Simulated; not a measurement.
# How the enthalpy of formation of 6H-SiC (P6₃mc, No. 186) moves with the method

No measured value is used here. The values are static energies against diamond-structure silicon and graphite.

```
level (code)           value (eV/atom)
---------------------  ---------------
LDA                    -0.285
PBE                       [?]
PBEsol                    [?]
PBE-D3(BJ)             -0.278
r²SCAN                 -0.299
r²SCAN+rVV10           -0.323
```

### Question
Some entries are withheld; supply them.

### Answer

- PBE, value (eV/atom): -0.204
- PBEsol, value (eV/atom): -0.262

LDA, PBE, PBEsol, PBE-D3(BJ), r²SCAN, r²SCAN+rVV10: the relaxation kept the start's symmetry. Each level is taken at its own relaxed cell. Cutoffs differ between the levels. The program's density-functional and Hartree–Fock values are scalar-relativistic unless marked +SOC, with PAW data made under PBE.
